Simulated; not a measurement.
# C2H3 radical: an energy map over bond length C1–C2 and bond length C2–H5

Aim: map the energy of C₂H₃, SMILES [CH]=C, spin multiplicity 2 over two coordinates, and find its wells, ridges and stiffness.

Computed with an electronic-structure code. Level: UKS CAM-B3LYP-D4/def2-TZVP.

### 1 Starting geometry

SMILES `[CH]=C`, 5 atoms, charge 0, spin multiplicity 2.

Atoms are counted from 1 here; the program's logs count them from 0.

Bond lengths: C1–C2 1.318 Å, C1–H3 1.098 Å, C2–H4 1.112 Å, C2–H5 1.106 Å. Angles: C2–C1–H3 138.8°, C1–C2–H4 122.1°, C1–C2–H5 122.1°, H4–C2–H5 115.8°.

Coordinates:

```
C     0.49726   -0.42907    0.57633
C    -0.13834    0.39644   -0.23171
H     0.48862   -1.49419    0.84330
H    -0.95338    0.05269   -0.90503
H     0.10584    1.47414   -0.28289
```

This geometry comes from a loose relaxation at PBE in a small basis, which is not shown.

### 2 The minimum at this level

Input file input.yaml:

```yaml
crystal:
  periodic: [false, false, false]
  atoms:
    - { symbol: C, position_ang: [0.497256, -0.429075, 0.576329] }
    - { symbol: C, position_ang: [-0.138339, 0.396436, -0.231711] }
    - { symbol: H, position_ang: [0.488619, -1.494185, 0.843299] }
    - { symbol: H, position_ang: [-0.953382, 0.052693, -0.905033] }
    - { symbol: H, position_ang: [0.105845, 1.474142, -0.282894] }
magnetization:
  spin_polarized: true
  initial_magnetization: 1
basis:
  gaussian: { orbitals: def2-TZVP }
hamiltonian:
  xc: { name: CAM-B3LYP }
  dispersion: d4
output:
  forces: true
relax:
  f_tol: 0.003
  max_steps: 120
```

On the command line:

```console
dft run input.yaml --threads 1 --pin off --max-ram 2560MiB --backend cpu --events-out ev --progress --plain --runs-dir out
```

Output (excerpt; [...] marks lines left out):

```text
Warning: RAYON_NUM_THREADS=1 ignored (pool sized by the plan → 1); use --threads N
[...]
Functional definition: CAM-B3LYP
[...]
492 factors; their error is unknown
164 factors; integrals over basis functions are off by at most 1.7e-6 eV
[...]
mean field -2119.27992901 eV, -77.8821008915 hartree, gradient 2.9e-5 eV, S^2 0.762673; 0 other end points of the search recorded, 0 dependent functions left out
[...]
reference -2119.28002471 eV, -77.8821044085 hartree; 8, 7 occupied and 72, 73 virtual orbitals, 492 factors
relax step   1: F+E_penalty+E_count = -2119.31190519 eV  Δ(F+E_penalty+E_count) = +0.000e0 eV  max|allowed force component| = 6.849e-1 eV/Å  Δτ_max = 0.0000 Å  (31 SCF iters, accepted)
[...]
relax step   4: F+E_penalty+E_count = -2119.34905699 eV  Δ(F+E_penalty+E_count) = -4.673e-4 eV  max|allowed force component| = 4.246e-3 eV/Å  Δτ_max = 0.0075 Å  (38 SCF iters, accepted)
[...]
relax step   5: F+E_penalty+E_count = -2119.34905834 eV  Δ(F+E_penalty+E_count) = -1.342e-6 eV  max|allowed force component| = 1.166e-3 eV/Å  Δτ_max = 0.0003 Å  (39 SCF iters, accepted)
492 factors; their error is unknown
164 factors; integrals over basis functions are off by at most 1.6e-6 eV
[...]
mean field -2119.31706725 eV, -77.8834656966 hartree, gradient 1.6e-5 eV, S^2 0.761004; 1 other end points of the search recorded, 0 dependent functions left out
[...]
reference -2119.31716227 eV, -77.8834691887 hartree; 8, 7 occupied and 72, 73 virtual orbitals, 492 factors
Total energy: -2119.34915336 eV, -77.8846448395 hartree
Atom 0 at     0.489177    -0.421385     0.566289 Å, force    -0.001166    -0.001054     0.000200 eV/Å
Atom 1 at    -0.135606     0.391715    -0.228183 Å, force    -0.000078     0.000499    -0.000620 eV/Å
Atom 2 at     0.477280    -1.467813     0.826279 Å, force     0.000899     0.000533     0.000081 eV/Å
Atom 3 at    -0.934472     0.048027    -0.886141 Å, force    -0.000100    -0.000104     0.000184 eV/Å
Atom 4 at     0.103620     1.449467    -0.278254 Å, force     0.000445     0.000126     0.000155 eV/Å
Dipole moment:    -0.107531    -0.060172    -0.084894 e Å
```

Run time: 19 s. Hardware: 1 thread of AMD EPYC 7R43 (Zen 3), shared host; peak memory 0.15 GiB.

Energy and force along the way:

| step | energy from step 1 (eV) | largest force component (eV/Å) |
| --- | --- | --- |
| 1 | 0.0000 | 0.6849 |
| 2 | -0.0352 | 0.1734 |
| 3 | -0.0367 | 0.0675 |
| 4 | -0.0372 | 0.0042 |
| 5 | -0.0372 | 0.0012 |

Bonds that changed most:

| bond | before (Å) | after (Å) | change (Å) |
| --- | --- | --- | --- |
| C1–C2 | 1.318 | 1.297 | -0.021 |
| C2–H4 | 1.112 | 1.091 | -0.021 |
| C2–H5 | 1.106 | 1.086 | -0.021 |
| C1–H3 | 1.098 | 1.078 | -0.020 |

### 3 Plan of the scan

The axes are (1) bond length C1–C2: 11 values from 1.142 to 1.621 Å; (2) bond length C2–H5: 11 values from 0.934 to 1.520 Å.

Nothing else is relaxed (all other coordinates rigid). Energies count from the relaxed molecule at the same level.

Of the runs on the grid, 3 are shown in the steps below; the others differ only in the two coordinates.

### 4 The run at bond length C1–C2 = 1.573 Å, bond length C2–H5 = 1.168 Å

Input file input.yaml:

```yaml
crystal:
  periodic: [false, false, false]
  atoms:
    - { symbol: C, position_ang: [0.489177, -0.421385, 0.566289] }
    - { symbol: C, position_ang: [-0.268455, 0.564606, -0.397113] }
    - { symbol: H, position_ang: [0.47728, -1.467813, 0.826279] }
    - { symbol: H, position_ang: [-1.067321, 0.220919, -1.055071] }
    - { symbol: H, position_ang: [-0.011077, 1.702621, -0.450984] }
magnetization:
  spin_polarized: true
  initial_magnetization: 1
basis:
  gaussian: { orbitals: def2-TZVP }
hamiltonian:
  xc: { name: CAM-B3LYP }
  dispersion: d4
output:
  forces: true
```

On the command line:

```console
dft run input.yaml --threads 1 --pin off --max-ram 2560MiB --backend cpu --events-out ev --progress --plain --runs-dir out
```

Output (excerpt; [...] marks lines left out):

```text
Warning: RAYON_NUM_THREADS=1 ignored (pool sized by the plan → 1); use --threads N
[...]
[... 1 set-up line as earlier in the session ...]
[...]
492 factors; their error is unknown
141 factors; integrals over basis functions are off by at most 2.1e-5 eV
[...]
mean field -2117.66158406 eV, -77.8226278115 hartree, gradient 5.5e-5 eV, S^2 0.908415; 2 other end points of the search recorded, 0 dependent functions left out
[...]
reference -2117.66168029 eV, -77.8226313480 hartree; 8, 7 occupied and 72, 73 virtual orbitals, 492 factors
Total energy: -2117.69324240 eV, -77.8237912341 hartree
Atom 0 at     0.489177    -0.421385     0.566289 Å, force    -3.706082     5.563176    -4.903773 eV/Å
Atom 1 at    -0.268455     0.564606    -0.397113 Å, force     3.926900    -2.738382     4.379654 eV/Å
Atom 2 at     0.477280    -1.467813     0.826279 Å, force    -0.190119    -0.114504    -0.148401 eV/Å
Atom 3 at    -1.067321     0.220919    -1.055071 Å, force     0.244368    -0.200394     0.280404 eV/Å
Atom 4 at    -0.011077     1.702621    -0.450984 Å, force    -0.275067    -2.509896     0.392116 eV/Å
Dipole moment:    -0.105176    -0.065555    -0.081301 e Å
```

Wall time 3.3 s (1 thread of AMD EPYC 7R43 (Zen 3), shared host); peak memory 0.14 GiB.

On the map this point reads 160 kJ/mol.

### 5 Grid point bond length C1–C2 = 1.286 Å, bond length C2–H5 = 1.110 Å

Input file input.yaml:

```yaml
crystal:
  periodic: [false, false, false]
  atoms:
    - { symbol: C, position_ang: [0.489177, -0.421385, 0.566289] }
    - { symbol: C, position_ang: [-0.130222, 0.384708, -0.221337] }
    - { symbol: H, position_ang: [0.47728, -1.467813, 0.826279] }
    - { symbol: H, position_ang: [-0.929088, 0.041021, -0.879295] }
    - { symbol: H, position_ang: [0.114376, 1.466212, -0.272532] }
magnetization:
  spin_polarized: true
  initial_magnetization: 1
basis:
  gaussian: { orbitals: def2-TZVP }
hamiltonian:
  xc: { name: CAM-B3LYP }
  dispersion: d4
output:
  forces: true
```

On the command line:

```console
dft run input.yaml --threads 1 --pin off --max-ram 2560MiB --backend cpu --events-out ev --progress --plain --runs-dir out
```

Output (excerpt; [...] marks lines left out):

```text
Warning: RAYON_NUM_THREADS=1 ignored (pool sized by the plan → 1); use --threads N
[...]
[... 1 set-up line as earlier in the session ...]
[...]
492 factors; their error is unknown
141 factors; integrals over basis functions are off by at most 1.5e-5 eV
[...]
mean field -2119.30351553 eV, -77.8829676803 hartree, gradient 3.1e-5 eV, S^2 0.760418; 0 other end points of the search recorded, 0 dependent functions left out
[...]
reference -2119.30361121 eV, -77.8829711963 hartree; 8, 7 occupied and 72, 73 virtual orbitals, 492 factors
Total energy: -2119.33561956 eV, -77.8841474816 hartree
Atom 0 at     0.489177    -0.421385     0.566289 Å, force     0.342540    -0.456837     0.439473 eV/Å
Atom 1 at    -0.130222     0.384708    -0.221337 Å, force    -0.162303     1.152752    -0.450452 eV/Å
Atom 2 at     0.477280    -1.467813     0.826279 Å, force     0.011753     0.005703     0.008880 eV/Å
Atom 3 at    -0.929088     0.041021    -0.879295 Å, force    -0.010770     0.037438    -0.019505 eV/Å
Atom 4 at     0.114376     1.466212    -0.272532 Å, force    -0.181219    -0.739056     0.021604 eV/Å
Dipole moment:    -0.107813    -0.060881    -0.084975 e Å
```

It took 2.1 s on 1 thread of AMD EPYC 7R43 (Zen 3), shared host; peak memory 0.14 GiB.

On the map this point reads 1.3 kJ/mol.

### 6 Grid point bond length C1–C2 = 1.333 Å, bond length C2–H5 = 1.168 Å

Input file input.yaml:

```yaml
crystal:
  periodic: [false, false, false]
  atoms:
    - { symbol: C, position_ang: [0.489177, -0.421385, 0.566289] }
    - { symbol: C, position_ang: [-0.15286, 0.414168, -0.250122] }
    - { symbol: H, position_ang: [0.47728, -1.467813, 0.826279] }
    - { symbol: H, position_ang: [-0.951726, 0.070481, -0.90808] }
    - { symbol: H, position_ang: [0.104519, 1.552183, -0.303993] }
magnetization:
  spin_polarized: true
  initial_magnetization: 1
basis:
  gaussian: { orbitals: def2-TZVP }
hamiltonian:
  xc: { name: CAM-B3LYP }
  dispersion: d4
output:
  forces: true
```

On the command line:

```console
dft run input.yaml --threads 1 --pin off --max-ram 2560MiB --backend cpu --events-out ev --progress --plain --runs-dir out
```

Output (excerpt; [...] marks lines left out):

```text
Warning: RAYON_NUM_THREADS=1 ignored (pool sized by the plan → 1); use --threads N
[...]
[... 1 set-up line as earlier in the session ...]
[...]
492 factors; their error is unknown
141 factors; integrals over basis functions are off by at most 2.1e-5 eV
[...]
mean field -2119.17312723 eV, -77.8781759984 hartree, gradient 1.2e-5 eV, S^2 0.764009; 0 other end points of the search recorded, 0 dependent functions left out
[...]
reference -2119.17322376 eV, -77.8781795461 hartree; 8, 7 occupied and 72, 73 virtual orbitals, 492 factors
Total energy: -2119.20518612 eV, -77.8793541412 hartree
Atom 0 at     0.489177    -0.421385     0.566289 Å, force    -1.007496     1.504607    -1.330275 eV/Å
Atom 1 at    -0.152860     0.414168    -0.250122 Å, force     1.436954     0.706238     1.160217 eV/Å
Atom 2 at     0.477280    -1.467813     0.826279 Å, force    -0.027047    -0.006439    -0.024189 eV/Å
Atom 3 at    -0.951726     0.070481    -0.908080 Å, force     0.057125     0.042094     0.042737 eV/Å
Atom 4 at     0.104519     1.552183    -0.303993 Å, force    -0.459536    -2.246499     0.151510 eV/Å
Dipole moment:    -0.106867    -0.065411    -0.082917 e Å
```

Wall time 3.4 s (1 thread of AMD EPYC 7R43 (Zen 3), shared host); peak memory 0.14 GiB.

That is 14 kJ/mol from the zero.

### 7 Energy over the grid

121 points were computed. Energies in kJ/mol, from the relaxed molecule at the same level:

```csv
"bond length C2–H5 (Å) ↓, bond length C1–C2 (Å) →",1.142,1.190,1.238,1.286,1.333,1.381,1.429,1.477,1.525,1.573,1.621
1.520,230,180,154,147,155,175,202,235,273,312,352
1.461,208,156,128,121,128,146,173,206,243,282,322
1.403,186,132,104,95,101,119,146,178,215,253,293
1.344,164,108,79,69,75,92,118,151,187,225,265
1.285,143,86,56,46,51,68,93,125,161,200,239
1.227,125,68,36,26,30,46,72,103,139,177,217
1.168,112,53,21,10,14,30,55,86,122,160,199
1.110,105,46,13,1,5,20,45,76,112,150,189
1.051,108,48,15,3,6,21,45,76,112,149,188
0.992,125,64,31,18,21,36,60,91,126,164,202
0.934,160,99,65,52,55,70,94,124,159,197,236
```

On the same grid, dipole moment (D):

| bond length C2–H5 (Å) ↓, bond length C1–C2 (Å) → | 1.142 | 1.190 | 1.238 | 1.286 | 1.333 | 1.381 | 1.429 | 1.477 | 1.525 | 1.573 | 1.621 |
| --- | --- | --- | --- | --- | --- | --- | --- | --- | --- | --- | --- |
| 1.520 | 0.99 | 0.94 | 0.90 | 0.86 | 0.84 | 0.82 | 0.81 | 0.79 | 0.79 | 0.78 | 0.78 |
| 1.461 | 0.92 | 0.88 | 0.85 | 0.82 | 0.80 | 0.79 | 0.78 | 0.77 | 0.77 | 0.76 | 0.76 |
| 1.403 | 0.86 | 0.83 | 0.81 | 0.79 | 0.78 | 0.77 | 0.76 | 0.75 | 0.75 | 0.75 | 0.75 |
| 1.344 | 0.81 | 0.79 | 0.78 | 0.77 | 0.76 | 0.75 | 0.74 | 0.74 | 0.74 | 0.74 | 0.74 |
| 1.285 | 0.78 | 0.77 | 0.76 | 0.75 | 0.74 | 0.74 | 0.73 | 0.73 | 0.73 | 0.73 | 0.73 |
| 1.227 | 0.76 | 0.75 | 0.74 | 0.73 | 0.73 | 0.73 | 0.72 | 0.72 | 0.72 | 0.72 | 0.72 |
| 1.168 | 0.74 | 0.74 | 0.73 | 0.73 | 0.72 | 0.72 | 0.72 | 0.71 | 0.71 | 0.71 | 0.71 |
| 1.110 | 0.74 | 0.73 | 0.73 | 0.72 | 0.72 | 0.71 | 0.71 | 0.71 | 0.71 | 0.71 | 0.71 |
| 1.051 | 0.74 | 0.73 | 0.72 | 0.72 | 0.71 | 0.71 | 0.71 | 0.71 | 0.70 | 0.70 | 0.71 |
| 0.992 | 0.74 | 0.73 | 0.72 | 0.72 | 0.71 | 0.71 | 0.71 | 0.70 | 0.70 | 0.70 | 0.71 |
| 0.934 | 0.74 | 0.73 | 0.73 | 0.72 | 0.71 | 0.71 | 0.71 | 0.70 | 0.70 | 0.70 | 0.70 |

### 8 Summary of results

```
               quantity                                                                                                                                                           value
           lowest point                                                                                            bond length C1–C2 = 1.286 Å, bond length C2–H5 = 1.110 Å, 1.3 kJ/mol
 highest computed point                                                                           bond length C1–C2 = 1.621 Å, bond length C2–H5 = 1.520 Å, 350 kJ/mol above the lowest
      dipole moment (D)  0.70 at bond length C1–C2 = 1.573 Å, bond length C2–H5 = 0.934 Å to 0.99 at bond length C1–C2 = 1.142 Å, bond length C2–H5 = 1.520 Å; 0.72 at the lowest point
time for the whole task                                                                                                                                6.5 min on 1 thread, shared host
```

**Reading.** The lowest computed point is at bond length C1–C2 = 1.286 Å, bond length C2–H5 = 1.110 Å, 1.3 kJ/mol from the relaxed molecule at the same level. It is the only kind of minimum in the scanned range. The highest computed point, bond length C1–C2 = 1.621 Å, bond length C2–H5 = 1.520 Å, lies 350 kJ/mol above the lowest. Round the minimum the two coordinates are nearly uncoupled.
